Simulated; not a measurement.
The input, for the program:

```yaml
crystal:
  periodic: [false, false, false]
  atoms:
    - {symbol: Ga, position_ang: [0.000000, 0.000000, 2.228767]}
    - {symbol: Si, position_ang: [0.000000, 0.000000, -0.061233]}
    - {symbol: P, position_ang: [0.000000, 0.000000, -2.167533]}
basis:
  gaussian: {orbitals: cc-pVDZ, fitting: {mean_field: def2-universal-jkfit}}
magnetization: {spin_polarized: false, initial_magnetization: 2}
correlation: {active_space: {window: {electrons: 4, orbitals: 4}, states: [{multiplicity: 3, weights: [1, 1]}], root: 2}}
```

```sh
$ dft run in.yaml --threads 1 --pin off --events-out ev --progress --plain --max-ram 2393MiB
```

(1) One thing in this input was set wrong on purpose, beside settings that are merely unusual. What is the gravest fault, and what does the program do?

Results:

(1) Root beyond the states. How the run ends: refused.
```
Error: the active space averages no state 2, counted from zero
```

The run behind this (3 atoms in its input) lasted 0.03 s of wall time on one thread of Arm Neoverse V1. The host was shared, so the time is rough. The program was a development build.
